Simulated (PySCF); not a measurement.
# Li2⁺ with other numerical set-ups

Which parts of the numerical set-up matter for Li2⁺? Each run edits the base script.

Method: each script names its method and basis; program: PySCF 2.14.0.

3 further runs of the same task are left out: 3 that didn't finish.

### Step 1. Starting geometry

Li2⁺: 2 atoms, charge 1, spin multiplicity 2.

No contacts short enough for the rule that draws bonds.

### Step 2. The run that the others are compared with

File input.py:

```python
from pyscf import gto, scf, mcscf

mol = gto.M(
    atom='Li 0 0 0; Li 0 0 2.67',
    basis='crenbl',
    ecp={'Li': 'crenbl'},
    charge=1,
    spin=1,
    symmetry=True,
    verbose=4,
)
mf = scf.ROHF(mol)
mf = mf.density_fit(auxbasis='def2-universal-jkfit')
mf = mf.newton()
mf.kernel()
mc = mcscf.CASSCF(mf, 2, 1)
mc.kernel()
mc.analyze()
mf.dip_moment()
print('orbital energies (hartree):', mf.mo_energy[..., max(0, mol.nelec[1]-3):mol.nelec[0]+3].round(4))
```

Launch:

```bash
$ OMP_NUM_THREADS=1 python input.py
```

The log of this run is left out.

It gives: E(SCF) = -0.237320 Eh, 3 macro-iterations, E(CAS) − E(SCF) = 0.00000 Eh.

The bond length is a typed value, not an optimised one. The dipole of an ion depends on the origin.

### Step 3. Lanl2dz (core potential off)

Run 1 changes basis set: crenbl → lanl2dz; core potential: on → off. The core potential changes with it: totals don't compare.

input.py: that of step 2 with these lines changed.

```diff
@@ -4,4 +4,3 @@
     atom='Li 0 0 0; Li 0 0 2.67',
-    basis='crenbl',
-    ecp={'Li': 'crenbl'},
+    basis='lanl2dz',
     charge=1,
```

Launch:

```bash
$ OMP_NUM_THREADS=1 python input.py
```

Output:

```text
PySCF version 2.14.0

[INPUT] verbose = 4
[INPUT] num. atoms = 2
[INPUT] num. electrons = 5
[INPUT] charge = 1
[INPUT] spin (= nelec alpha-beta = 2S) = 1
[INPUT] symmetry True subgroup None
[INPUT] Mole.unit = angstrom
[INPUT] Symbol           X                Y                Z      unit          X                Y                Z       unit  Magmom
[INPUT]  1 Li     0.000000000000   0.000000000000   0.000000000000 AA    0.000000000000   0.000000000000   0.000000000000 Bohr   0.0
[INPUT]  2 Li     0.000000000000   0.000000000000   2.670000000000 AA    0.000000000000   0.000000000000   5.045568752589 Bohr   0.0

nuclear repulsion = 1.78374340759551
point group symmetry = Dooh
symmetry origin: [0.         0.         2.52278438]
symmetry axis x: [1. 0. 0.]
symmetry axis y: [0. 1. 0.]
symmetry axis z: [0. 0. 1.]
num. orbitals of irrep A1g = 5
num. orbitals of irrep E1gx = 2
num. orbitals of irrep E1gy = 2
num. orbitals of irrep A1u = 5
num. orbitals of irrep E1uy = 2
num. orbitals of irrep E1ux = 2
number of shells = 10
number of NR pGTOs = 44
number of NR cGTOs = 18
basis = lanl2dz
ecp = {}
Freeze 0 electrons in irreps []
    5 free electrons in irreps A1g E1gx E1gy A1u E1uy E1ux

******** <class 'pyscf.soscf.newton_ah.SecondOrderDFSymAdaptedROHF'> ********
method = SecondOrderDFSymAdaptedROHF
initial guess = minao
damping factor = 0
level_shift factor = 0
DIIS = <class 'pyscf.scf.diis.CDIIS'>
diis_start_cycle = 1
diis_space = 8
diis_damp = 0
SCF conv_tol = 1e-09
SCF conv_tol_grad = None
SCF max_cycles = 50
direct_scf = False
num. doubly occ = 2  num. singly occ = 1
******** <class 'pyscf.df.df_jk.DFSymAdaptedROHF'> Newton solver flags ********
SCF tol = 1e-09
conv_tol_grad = None
max. SCF cycles = 50
direct_scf = False
max_cycle_inner = 12
max_stepsize = 0.05
ah_start_tol = 1e+09
ah_level_shift = 0
ah_conv_tol = 1e-12
ah_lindep = 1e-14
ah_start_cycle = 1
ah_max_cycle = 40
ah_grad_trust_region = 2.5
kf_interval = 4
kf_trust_region = 5
canonicalization = True
Set conv_tol_grad to 3.16228e-05
******** <class 'pyscf.df.df.DF'> ********
auxbasis = def2-universal-jkfit
HOMO (A1g) = -0.163022271137895  LUMO (A1u) = -0.0192712214787715
Initial guess E= -14.6826349061689  |g|= 0.0600082
macro= 0  E= -14.7068371288281  delta_E= -0.0242022  |g|= 0.00614277  2 KF 11 JK
macro= 1  E= -14.706838919374  delta_E= -1.79055e-06  |g|= 5.79137e-05  2 KF 6 JK
macro= 2  E= -14.706838919374  delta_E= -3.55271e-15  |g|= 7.97553e-06  1 KF 2 JK
Canonicalize SCF orbitals
macro X = 3  E=-14.706838919374  |g|= 7.97553e-06  total 6 KF 23 JK
converged SCF energy = -14.706838919374

******** <class 'pyscf.mcscf.df.DFSymAdaptedCASSCF'> ********
CAS (1e+0e, 2o), ncore = 2, nvir = 14
max_cycle_macro = 50
max_cycle_micro = 4
conv_tol = 1e-07
conv_tol_grad = None
orbital rotation max_stepsize = 0.02
orbital rotation threshold for CI restart = 0.01
augmented hessian ah_max_cycle = 30
augmented hessian ah_conv_tol = 1e-12
augmented hessian ah_linear dependence = 1e-14
augmented hessian ah_level shift = 1e-08
augmented hessian ah_start_tol = 2.5
augmented hessian ah_start_cycle = 3
augmented hessian ah_grad_trust_region = 3
kf_trust_region = 3
kf_interval = 4
ci_response_space = 4
ci_grad_trust_region = 3
with_dep4 0
natorb = False
canonicalization = True
sorting_mo_energy = False
ao2mo_level = 2
internal_rotation = False
******** <class 'pyscf.fci.direct_spin1_symm.FCISolver'> ********
max. cycles = 50
conv_tol = 1e-08
davidson only = False
linear dependence = 1e-12
level shift = 0.001
max iter space = 12
nroots = 1
pspace_size = 400
spin = None
CI wfn symmetry = None
DFCASCI/DFCASSCF: density fitting for JK matrix and 2e integral transformation
Symmetries of active orbitals: A1g A1u
Active space CI wfn symmetry = A1g
CASCI E = -14.7068389193740  S^2 = 0.7500000
Set conv_tol_grad to 0.000316228
macro iter   1 (  1 JK    1 micro), CASSCF E = -14.7068389193740  dE =  0.00000000e+00  S^2 = 0.7500000
               |grad[o]|=7.97e-06  |grad[c]|=2.22e-16  |ddm|=    0  |maxRot[o]|=    0
1-step CASSCF converged in   1 macro (  1 JK   1 micro) steps
CASSCF canonicalization
Density matrix diagonal elements [1. 0.]
CASSCF energy = -14.7068389193740
CASCI E = -14.7068389193740  E(CI) = -0.433157259587730  S^2 = 0.7500000
Natural occ [1. 0.]
Natural orbital (expansion on meta-Lowdin AOs) in CAS space
               #1        #2
0 Li 1s         -0.00948  -0.00572
0 Li 2s          0.62256   0.68453
0 Li 3s         -0.14235   0.10617
0 Li 2px         0.00000   0.00000
0 Li 2py        -0.00000  -0.00000
0 Li 2pz         0.23871  -0.13069
0 Li 3px         0.00000  -0.00000
0 Li 3py        -0.00000   0.00000
0 Li 3pz        -0.18731  -0.05509
1 Li 1s         -0.00948   0.00572
1 Li 2s          0.62256  -0.68453
1 Li 3s         -0.14235  -0.10617
1 Li 2px        -0.00000   0.00000
1 Li 2py         0.00000  -0.00000
1 Li 2pz        -0.23871  -0.13069
1 Li 3px        -0.00000   0.00000
1 Li 3py         0.00000  -0.00000
1 Li 3pz         0.18731  -0.05509
<mo_coeff-mcscf|mo_coeff-hf>  1      1        1.00000000
<mo_coeff-mcscf|mo_coeff-hf>  2      2        1.00000000
<mo_coeff-mcscf|mo_coeff-hf>  3      3        1.00000000
<mo_coeff-mcscf|mo_coeff-hf>  4      4        1.00000000
<mo_coeff-mcscf|mo_coeff-hf>  5      5        1.00000000
<mo_coeff-mcscf|mo_coeff-hf>  6      6        1.00000000
<mo_coeff-mcscf|mo_coeff-hf>  7      7        1.00000000
<mo_coeff-mcscf|mo_coeff-hf>  8      8        1.00000000
<mo_coeff-mcscf|mo_coeff-hf>  9      9        1.00000000
<mo_coeff-mcscf|mo_coeff-hf>  10     10       1.00000000
<mo_coeff-mcscf|mo_coeff-hf>  11     11       1.00000000
<mo_coeff-mcscf|mo_coeff-hf>  12     12       1.00000000
<mo_coeff-mcscf|mo_coeff-hf>  13     13       1.00000000
<mo_coeff-mcscf|mo_coeff-hf>  14     14       1.00000000
<mo_coeff-mcscf|mo_coeff-hf>  15     15       1.00000000
<mo_coeff-mcscf|mo_coeff-hf>  16     16       1.00000000
<mo_coeff-mcscf|mo_coeff-hf>  17     17       1.00000000
<mo_coeff-mcscf|mo_coeff-hf>  18     18       1.00000000
** Largest CI components **
  [alpha occ-orbitals] [beta occ-orbitals]            CI coefficient
  [0]                  []                              1.000000000000
 ** Mulliken pop on meta-lowdin orthogonal AOs  **
 ** Mulliken pop  **
pop of  0 Li 1s           1.99978
pop of  0 Li 2s           0.38789
pop of  0 Li 3s           0.02026
pop of  0 Li 2px          0.00000
pop of  0 Li 2py          0.00000
pop of  0 Li 2pz          0.05698
pop of  0 Li 3px          0.00000
pop of  0 Li 3py          0.00000
pop of  0 Li 3pz          0.03509
pop of  1 Li 1s           1.99978
pop of  1 Li 2s           0.38789
pop of  1 Li 3s           0.02026
pop of  1 Li 2px          0.00000
pop of  1 Li 2py          0.00000
pop of  1 Li 2pz          0.05698
pop of  1 Li 3px          0.00000
pop of  1 Li 3py          0.00000
pop of  1 Li 3pz          0.03509
 ** Mulliken atomic charges  **
charge of    0Li =      0.50000
charge of    1Li =      0.50000
Mulliken spin population analysis on meta-Lowdin AOs:
 ** Mulliken pop on meta-lowdin orthogonal AOs  **
 ** Mulliken pop  **
pop of  0 Li 1s           0.00009
pop of  0 Li 2s           0.38758
pop of  0 Li 3s           0.02026
pop of  0 Li 2px          0.00000
pop of  0 Li 2py          0.00000
pop of  0 Li 2pz          0.05698
pop of  0 Li 3px          0.00000
pop of  0 Li 3py          0.00000
pop of  0 Li 3pz          0.03509
pop of  1 Li 1s           0.00009
pop of  1 Li 2s           0.38758
pop of  1 Li 3s           0.02026
pop of  1 Li 2px          0.00000
pop of  1 Li 2py          0.00000
pop of  1 Li 2pz          0.05698
pop of  1 Li 3px          0.00000
pop of  1 Li 3py          0.00000
pop of  1 Li 3pz          0.03509
 ** Mulliken atomic charges  **
charge of    0Li =      2.50000
charge of    1Li =      2.50000
spop of 0 Li 1s         0.00009
spop of 0 Li 2s         0.38758
spop of 0 Li 3s         0.02026
spop of 0 Li 2px        0.00000
spop of 0 Li 2py        0.00000
spop of 0 Li 2pz        0.05698
spop of 0 Li 3px        0.00000
spop of 0 Li 3py        0.00000
spop of 0 Li 3pz        0.03509
spop of 1 Li 1s         0.00009
spop of 1 Li 2s         0.38758
spop of 1 Li 3s         0.02026
spop of 1 Li 2px        0.00000
spop of 1 Li 2py        0.00000
spop of 1 Li 2pz        0.05698
spop of 1 Li 3px        0.00000
spop of 1 Li 3py        0.00000
spop of 1 Li 3pz        0.03509
Mulliken atomic spins:
spin of  0Li =      0.50000
spin of  1Li =      0.50000

WARN: System has nonzero charge 1; the dipole moment is origin-dependent.
Location of origin: [0. 0. 0.]

Dipole moment(X, Y, Z, Debye):  0.00000,  0.00000,  6.41228
orbital energies (hartree): [-2.6827 -2.6823 -0.2779 -0.127  -0.1139 -0.1139]
```

Run time: 0.81 s. Hardware: 1 thread of Intel Xeon Platinum 8375C at 2.90GHz, shared host.

This run: E(SCF) = -14.706839 Eh, 3 macro-iterations, E(CAS) − E(SCF) = 0.00000 Eh.

Natural occupations of the active orbitals: 1.00, 0.00. All lie within 0.1 of a whole number.

### Step 4. Sbkjc

Run 2 changes basis set: crenbl → sbkjc. The core potential changes with it: totals don't compare.

input.py: that of step 2 with these lines changed.

```diff
@@ -4,4 +4,4 @@
     atom='Li 0 0 0; Li 0 0 2.67',
-    basis='crenbl',
-    ecp={'Li': 'crenbl'},
+    basis='sbkjc',
+    ecp={'Li': 'sbkjc'},
     charge=1,
```

Launch:

```bash
$ OMP_NUM_THREADS=1 python input.py
```

Output:

```text
[... 4 set-up lines left out, the same as in an earlier log ...]
[INPUT] num. electrons = 1
[... 8 set-up lines left out, the same as in an earlier log ...]
nuclear repulsion = 0.198193711955056
[... 5 set-up lines left out, the same as in an earlier log ...]
num. orbitals of irrep A1g = 4
[... 2 set-up lines left out, the same as in an earlier log ...]
num. orbitals of irrep A1u = 4
[... 2 set-up lines left out, the same as in an earlier log ...]
number of shells = 8
number of NR pGTOs = 32
number of NR cGTOs = 16
basis = sbkjc
ecp = {'Li': 'sbkjc'}
[... 1 set-up line left out, the same as in an earlier log ...]
    1 free electrons in irreps A1g E1gx E1gy A1u E1uy E1ux
[... 1 set-up line left out, the same as in an earlier log ...]
******** <class 'pyscf.soscf.newton_ah.SecondOrderDFHF1e'> ********
method = SecondOrderDFHF1e
[... 11 set-up lines left out, the same as in an earlier log ...]
num. doubly occ = 0  num. singly occ = 1
******** <class 'pyscf.df.df_jk.DFHF1e'> Newton solver flags ********
[... 19 set-up lines left out, the same as in an earlier log ...]
Initial guess E= -0.211617267693745  |g|= 0.0517808
macro= 0  E= -0.229901384573913  delta_E= -0.0182841  |g|= 0.0517808  1 KF 5 JK
macro= 1  E= -0.230776812885626  delta_E= -0.000875428  |g|= 0.011653  1 KF 3 JK
macro= 2  E= -0.230776864288222  delta_E= -5.14026e-08  |g|= 8.89862e-05  1 KF 3 JK
macro= 3  E= -0.230776864288221  delta_E= 2.77556e-16  |g|= 3.0531e-07  1 KF 2 JK
Canonicalize SCF orbitals
macro X = 4  E=-0.230776864288221  |g|= 3.0531e-07  total 5 KF 18 JK
converged SCF energy = -0.230776864288221

******** <class 'pyscf.mcscf.df.DFSymAdaptedCASSCF'> ********
CAS (1e+0e, 2o), ncore = 0, nvir = 14
max_cycle_macro = 50
max_cycle_micro = 4
conv_tol = 1e-07
conv_tol_grad = None
orbital rotation max_stepsize = 0.02
orbital rotation threshold for CI restart = 0.01
augmented hessian ah_max_cycle = 30
augmented hessian ah_conv_tol = 1e-12
augmented hessian ah_linear dependence = 1e-14
augmented hessian ah_level shift = 1e-08
augmented hessian ah_start_tol = 2.5
augmented hessian ah_start_cycle = 3
augmented hessian ah_grad_trust_region = 3
kf_trust_region = 3
kf_interval = 4
ci_response_space = 4
ci_grad_trust_region = 3
with_dep4 0
natorb = False
canonicalization = True
sorting_mo_energy = False
ao2mo_level = 2
internal_rotation = False
******** <class 'pyscf.fci.direct_spin1_symm.FCISolver'> ********
max. cycles = 50
conv_tol = 1e-08
davidson only = False
linear dependence = 1e-12
level shift = 0.001
max iter space = 12
nroots = 1
pspace_size = 400
spin = None
CI wfn symmetry = None
DFCASCI/DFCASSCF: density fitting for JK matrix and 2e integral transformation
Symmetries of active orbitals: A1g A1u
Active space CI wfn symmetry = A1g
CASCI E = -0.230776864288222  S^2 = 0.7500000
Set conv_tol_grad to 0.000316228
macro iter   1 (  1 JK    1 micro), CASSCF E = -0.230776864288222  dE =  0.00000000e+00  S^2 = 0.7500000
               |grad[o]|=3.05e-07  |grad[c]|=    0  |ddm|=    0  |maxRot[o]|=    0
1-step CASSCF converged in   1 macro (  1 JK   1 micro) steps
CASSCF canonicalization
Density matrix diagonal elements [1. 0.]
CASSCF energy = -0.230776864288222
CASCI E = -0.230776864288222  E(CI) = -0.428970576243278  S^2 = 0.7500000
Natural occ [1. 0.]
Natural orbital (expansion on meta-Lowdin AOs) in CAS space
               #1        #2
0 Li 2s          0.64695   0.67153
0 Li 3s         -0.08882   0.06860
0 Li 2px         0.00000  -0.00000
0 Li 2py        -0.00000  -0.00000
0 Li 2pz         0.27068  -0.09910
0 Li 3px        -0.00000   0.00000
0 Li 3py         0.00000  -0.00000
0 Li 3pz        -0.01728  -0.18578
1 Li 2s          0.64695  -0.67153
1 Li 3s         -0.08882  -0.06860
1 Li 2px        -0.00000   0.00000
1 Li 2py        -0.00000  -0.00000
1 Li 2pz        -0.27068  -0.09910
1 Li 3px         0.00000   0.00000
1 Li 3py         0.00000   0.00000
1 Li 3pz         0.01728  -0.18578
<mo_coeff-mcscf|mo_coeff-hf>  1      1        1.00000000
<mo_coeff-mcscf|mo_coeff-hf>  2      2        1.00000000
<mo_coeff-mcscf|mo_coeff-hf>  3      3        1.00000000
<mo_coeff-mcscf|mo_coeff-hf>  4      4        1.00000000
<mo_coeff-mcscf|mo_coeff-hf>  5      5        1.00000000
<mo_coeff-mcscf|mo_coeff-hf>  6      6        1.00000000
<mo_coeff-mcscf|mo_coeff-hf>  7      7        1.00000000
<mo_coeff-mcscf|mo_coeff-hf>  8      8        1.00000000
<mo_coeff-mcscf|mo_coeff-hf>  9      9        1.00000000
<mo_coeff-mcscf|mo_coeff-hf>  10     10       1.00000000
<mo_coeff-mcscf|mo_coeff-hf>  11     11       1.00000000
<mo_coeff-mcscf|mo_coeff-hf>  12     12       1.00000000
<mo_coeff-mcscf|mo_coeff-hf>  13     13       1.00000000
<mo_coeff-mcscf|mo_coeff-hf>  14     14       1.00000000
<mo_coeff-mcscf|mo_coeff-hf>  15     15       1.00000000
<mo_coeff-mcscf|mo_coeff-hf>  16     16       1.00000000
** Largest CI components **
  [alpha occ-orbitals] [beta occ-orbitals]            CI coefficient
  [0]                  []                              1.000000000000
 ** Mulliken pop on meta-lowdin orthogonal AOs  **
 ** Mulliken pop  **
pop of  0 Li 2s           0.41855
pop of  0 Li 3s           0.00789
pop of  0 Li 2px          0.00000
pop of  0 Li 2py          0.00000
pop of  0 Li 2pz          0.07327
pop of  0 Li 3px          0.00000
pop of  0 Li 3py          0.00000
pop of  0 Li 3pz          0.00030
pop of  1 Li 2s           0.41855
pop of  1 Li 3s           0.00789
pop of  1 Li 2px          0.00000
pop of  1 Li 2py          0.00000
pop of  1 Li 2pz          0.07327
pop of  1 Li 3px          0.00000
pop of  1 Li 3py          0.00000
pop of  1 Li 3pz          0.00030
 ** Mulliken atomic charges  **
charge of    0Li =      0.50000
charge of    1Li =      0.50000
Mulliken spin population analysis on meta-Lowdin AOs:
 ** Mulliken pop on meta-lowdin orthogonal AOs  **
 ** Mulliken pop  **
pop of  0 Li 2s           0.41855
pop of  0 Li 3s           0.00789
pop of  0 Li 2px          0.00000
pop of  0 Li 2py          0.00000
pop of  0 Li 2pz          0.07327
pop of  0 Li 3px          0.00000
pop of  0 Li 3py          0.00000
pop of  0 Li 3pz          0.00030
pop of  1 Li 2s           0.41855
pop of  1 Li 3s           0.00789
pop of  1 Li 2px          0.00000
pop of  1 Li 2py          0.00000
pop of  1 Li 2pz          0.07327
pop of  1 Li 3px          0.00000
pop of  1 Li 3py          0.00000
pop of  1 Li 3pz          0.00030
 ** Mulliken atomic charges  **
charge of    0Li =      0.50000
charge of    1Li =      0.50000
spop of 0 Li 2s         0.41855
spop of 0 Li 3s         0.00789
spop of 0 Li 2px        0.00000
spop of 0 Li 2py        0.00000
spop of 0 Li 2pz        0.07327
spop of 0 Li 3px        0.00000
spop of 0 Li 3py        0.00000
spop of 0 Li 3pz        0.00030
spop of 1 Li 2s         0.41855
spop of 1 Li 3s         0.00789
spop of 1 Li 2px        0.00000
spop of 1 Li 2py        0.00000
spop of 1 Li 2pz        0.07327
spop of 1 Li 3px        0.00000
spop of 1 Li 3py        0.00000
spop of 1 Li 3pz        0.00030
Mulliken atomic spins:
spin of  0Li =      0.50000
spin of  1Li =      0.50000

WARN: System has nonzero charge 1; the dipole moment is origin-dependent.
Location of origin: [0. 0. 0.]

Dipole moment(X, Y, Z, Debye):  0.00000,  0.00000,  6.41228
orbital energies (hartree): [-0.2779 -0.1281 -0.115  -0.115 ]
```

Run time: 0.86 s. Hardware: 1 thread of Intel Xeon Platinum 8375C at 2.90GHz, shared host.

Outcome: E(SCF) = -0.230777 Eh, 4 macro-iterations, E(CAS) − E(SCF) = 0.00000 Eh.

Natural occupations of the active orbitals: 1.00, 0.00. All lie within 0.1 of a whole number.

(Continued in part 2 of 2.)
